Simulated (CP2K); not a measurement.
**[NO3]− (nitrate), step by step**

Wanted: a series of 8 runs (B3LYP/6-31G*, UB3LYP/6-31G*) of NO3. The setting varied is the cutoff. 

Program for the calculation: CP2K 2026.2.

6 further runs of the same task are left out: 6 set aside as unsound or not needed.

## 1. Starting point

[NO3]−: 4 atoms, total charge -1, spin state singlet. SMILES: `O=[N+]([O-])[O-]`. The shape is that of a PBE0-D4/def2-TZVPD optimisation.

Bond lengths: O1–N2 1.247 Å, N2–O3 1.247 Å, N2–O4 1.247 Å. Angles: O1–N2–O3 120.0°, O1–N2–O4 120.0°, O3–N2–O4 120.0°.

## 2. Energy and gradient at B3LYP/6-31G(d) (spherical functions) (run 1)

Contents of molecule.xyz:

```xyz
4

O      0.296520     0.524040     1.091530
N      0.000000     0.000000     0.000000
O      0.470440    -1.113360    -0.305120
O     -0.766950     0.589330    -0.786420
```

Contents of qs.inp:

```
&FORCE_EVAL
  METHOD QUICKSTEP
  &DFT
    BASIS_SET_FILE_NAME ./6_31gs.basis
    POTENTIAL_FILE_NAME POTENTIAL
    CHARGE -1
    MULTIPLICITY 1
    &QS
      METHOD GAPW
      EPS_DEFAULT 1.0E-10
    &END
    &MGRID
      CUTOFF 200
      REL_CUTOFF 50
      NGRIDS 4
    &END
    &POISSON
      PERIODIC NONE
      POISSON_SOLVER WAVELET
    &END
    &SCF
      SCF_GUESS ATOMIC
      EPS_SCF 1.0E-06
      MAX_SCF 80
      ADDED_MOS 10
      &DIAGONALIZATION
        ALGORITHM STANDARD
      &END
      &MIXING
        METHOD DIRECT_P_MIXING
        ALPHA 0.4
      &END
    &END
    &XC
      &XC_FUNCTIONAL
        &HYB_GGA_XC_B3LYP
        &END
      &END
      &HF
        FRACTION 0.2
        &SCREENING
          EPS_SCHWARZ 1.0E-09
          SCREEN_ON_INITIAL_P F
        &END
        &INTERACTION_POTENTIAL
          POTENTIAL_TYPE COULOMB
        &END
        &MEMORY
          MAX_MEMORY 1750
        &END
      &END
    &END
    &PRINT
      &MOMENTS
        PERIODIC F
        REFERENCE COM
        MAX_MOMENT 1
      &END
      &MO ON
        ENERGIES T
        OCCUPATION_NUMBERS T
        NDIGITS 6
        &EACH
          QS_SCF 0
        &END
        ADD_LAST NUMERIC
      &END
      &HIRSHFELD OFF
      &END
    &END
  &END
  &SUBSYS
    &CELL
      ABC [angstrom] 11.9 11.9 11.9
      PERIODIC NONE
    &END
    &TOPOLOGY
      COORD_FILE_NAME molecule.xyz
      COORD_FILE_FORMAT XYZ
      &CENTER_COORDINATES
      &END
    &END
    &KIND O
      BASIS_SET 6-31Gs
      POTENTIAL ALL
    &END
    &KIND N
      BASIS_SET 6-31Gs
      POTENTIAL ALL
    &END
  &END
  &PRINT
    &FORCES ON
    &END
  &END
&END
&GLOBAL
  PROJECT qs
  RUN_TYPE ENERGY_FORCE
  PRINT_LEVEL MEDIUM
&END
```

Run with:

```console
OMP_NUM_THREADS=2 cp2k.psmp -i qs.inp -o qs.out
```

Log:

```text
CP2K| version string:                                       CP2K version 2026.2
[...]
 GLOBAL| Method name                                                        CP2K
[...]
 GLOBAL| Run type                                                   ENERGY_FORCE
[...]
 DFT| Spin restricted Kohn-Sham (RKS) calculation                            RKS
 DFT| Multiplicity                                                             1
[...]
 DFT| Charge                                                                  -1
[...]
 FUNCTIONAL| HYB_GGA_XC_B3LYP:
[...]
 QS| Method:                                                                GAPW
[...]
 QS| Density cutoff [a.u.]:                                                100.0
[...]
 QS| Relative density cutoff [a.u.]:                                        25.0
[...]
                             - Atoms:                                          4
[...]
                             - Spherical basis functions:                     56
[...]
 Number of electrons:                                                         32
[...]
     1 P_Mix/Diag. 0.40E+00    1.6     0.54769685      -286.0648505331 -2.86E+02
[...]
    13 DIIS/Diag.  0.19E-05    0.6     0.00000058      -280.3283272545 -4.89E-12
  *** SCF run converged in    13 steps ***
[...]
  Overlap energy of the core charge distribution:               0.00000004354847
  Self energy of the core charge distribution:               -266.52993742679018
  Core Hamiltonian energy:                                    -26.35574030052133
  Hartree energy:                                              49.75427922852673
  Exchange-correlation energy:                                -11.00325355972851
  Hartree-Fock Exchange energy:                                -6.29959801595865
[...]
  Dipole moment [Debye]
    X=  0.1324206E-04 Y=  0.2238811E-04 Z= -0.1983931E-04  Total=      0.0000327
 ENERGY| Total FORCE_EVAL ( QS ) energy [hartree]           -280.328327254513113
 FORCES| Atomic forces [hartree/bohr]
 FORCES|   Atom     x               y               z               |f|
 FORCES|      1  5.75608383E-03  1.06051348E-02  2.23766079E-02   2.54227057E-02
 FORCES|      2  5.38402328E-05  6.29252278E-05 -5.09664400E-05   9.72416216E-05
 FORCES|      3  9.45700930E-03 -2.22129224E-02 -6.46372907E-03   2.49925737E-02
 FORCES|      4 -1.53949272E-02  1.17219687E-02 -1.56875442E-02   2.49099855E-02
 FORCES| Sum    -1.27993813E-04  1.77106376E-04  1.74368201E-04
 FORCES| Total atomic force                                       2.79559214E-04
[...]
```

It took 12 s on 2 threads of Arm Neoverse V1, shared host; peak memory 0.78 GiB.

## 3. The triplet: energy and gradient at UB3LYP/6-31G(d) (spherical functions) (run 2)

molecule.xyz is that of step 2.

Contents of run.inp:

```
&GLOBAL
  PROJECT_NAME run
  RUN_TYPE ENERGY_FORCE
  PRINT_LEVEL MEDIUM
&END GLOBAL

&FORCE_EVAL
  METHOD Quickstep
  &DFT
    BASIS_SET_FILE_NAME ./6_31gs.basis
    POTENTIAL_FILE_NAME POTENTIAL
    CHARGE -1
    MULTIPLICITY 3
    UKS T
    ! Quickstep
    &QS
      METHOD GAPW
      EPS_DEFAULT 1.0E-10
    &END QS
    &MGRID
      CUTOFF 200
      REL_CUTOFF 50
      NGRIDS 4
    &END MGRID
    ! isolated system
    &POISSON
      PERIODIC NONE
      POISSON_SOLVER WAVELET
    &END POISSON
    &SCF
      SCF_GUESS ATOMIC
      EPS_SCF 1.0E-06
      MAX_SCF 150
      ADDED_MOS 10
      &DIAGONALIZATION
        ALGORITHM STANDARD
      &END DIAGONALIZATION
      &MIXING
        METHOD DIRECT_P_MIXING
        ALPHA 0.4
      &END MIXING
    &END SCF
    &XC
      &XC_FUNCTIONAL
        &HYB_GGA_XC_B3LYP
        &END HYB_GGA_XC_B3LYP
      &END XC_FUNCTIONAL
      &HF
        FRACTION 0.2
        &SCREENING
          EPS_SCHWARZ 1.0E-09
          SCREEN_ON_INITIAL_P F
        &END SCREENING
        &INTERACTION_POTENTIAL
          POTENTIAL_TYPE COULOMB
        &END INTERACTION_POTENTIAL
        &MEMORY
          MAX_MEMORY 1750
        &END MEMORY
      &END HF
    &END XC
    &PRINT
      &MOMENTS
        PERIODIC F
        REFERENCE COM
        MAX_MOMENT 1
      &END MOMENTS
      &MO ON
        ENERGIES T
        OCCUPATION_NUMBERS T
        NDIGITS 6
        &EACH
          QS_SCF 0
        &END EACH
        ADD_LAST NUMERIC
      &END MO
      &HIRSHFELD OFF
      &END HIRSHFELD
    &END PRINT
  &END DFT
  &SUBSYS
    ! box in angstrom
    &CELL
      ABC [angstrom] 11.9 11.9 11.9
      PERIODIC NONE
    &END CELL
    &TOPOLOGY
      COORD_FILE_NAME molecule.xyz
      COORD_FILE_FORMAT XYZ
      &CENTER_COORDINATES
      &END CENTER_COORDINATES
    &END TOPOLOGY
    &KIND O
      BASIS_SET 6-31Gs
      POTENTIAL ALL
    &END KIND
    &KIND N
      BASIS_SET 6-31Gs
      POTENTIAL ALL
    &END KIND
  &END SUBSYS
  &PRINT
    &FORCES ON
    &END FORCES
  &END PRINT
&END FORCE_EVAL
```

Run with:

```console
OMP_NUM_THREADS=2 cp2k.psmp run.inp > run.out
```

Log:

```text
CP2K| version string:                                       CP2K version 2026.2
[...]
 GLOBAL| Method name                                                        CP2K
[...]
 GLOBAL| Run type                                                   ENERGY_FORCE
[...]
 DFT| Spin unrestricted (spin-polarized) Kohn-Sham calculation               UKS
 DFT| Multiplicity                                                             3
[...]
 DFT| Charge                                                                  -1
[...]
 FUNCTIONAL| HYB_GGA_XC_B3LYP:
[...]
 QS| Method:                                                                GAPW
[...]
 QS| Density cutoff [a.u.]:                                                100.0
[...]
 QS| Relative density cutoff [a.u.]:                                        25.0
[...]
                             - Atoms:                                          4
[...]
                             - Spherical basis functions:                     56
[...]
 Number of electrons:                                                         17
[...]
     1 P_Mix/Diag. 0.40E+00    1.9     0.29325682      -286.1081873777 -2.86E+02
[...]
    20 DIIS/Diag.  0.77E-06    0.9     0.00000067      -280.1904771229  3.84E-10
  *** SCF run converged in    20 steps ***
[...]
  Overlap energy of the core charge distribution:               0.00000004354847
  Self energy of the core charge distribution:               -266.52993742679018
  Core Hamiltonian energy:                                    -26.01270046021035
  Hartree energy:                                              49.55528738820502
  Exchange-correlation energy:                                -11.02150695519911
  Hartree-Fock Exchange energy:                                -6.30423626412022
[...]
  Ideal and single determinant S**2 :                    2.000000       2.007812
[...]
  Dipole moment [Debye]
    X=  0.7406988E-03 Y=  0.7647708E-03 Z=  0.1426208E-02  Total=      0.0017798
 ENERGY| Total FORCE_EVAL ( QS ) energy [hartree]           -280.190477122899779
 FORCES| Atomic forces [hartree/bohr]
 FORCES|   Atom     x               y               z               |f|
 FORCES|      1  1.94763901E-02  3.71078533E-02  7.97946544E-02   9.01305132E-02
 FORCES|      2  6.44475409E-05 -1.16839629E-05 -1.62328585E-04   1.75044480E-04
 FORCES|      3  3.33082091E-02 -8.06154348E-02 -1.94055634E-02   8.93580495E-02
 FORCES|      4 -5.50955689E-02  3.87271349E-02 -5.69142606E-02   8.81733846E-02
 FORCES| Sum    -2.24652221E-03 -4.79213054E-03  3.31250174E-03
 FORCES| Total atomic force                                       6.24372044E-03
[...]
```

It took 23 s on 2 threads of Arm Neoverse V1, shared host; peak memory 0.92 GiB.

Runs 3 to 6 aren't shown in full; the table further down has their settings and results.

(Continued in part 2 of 2.)
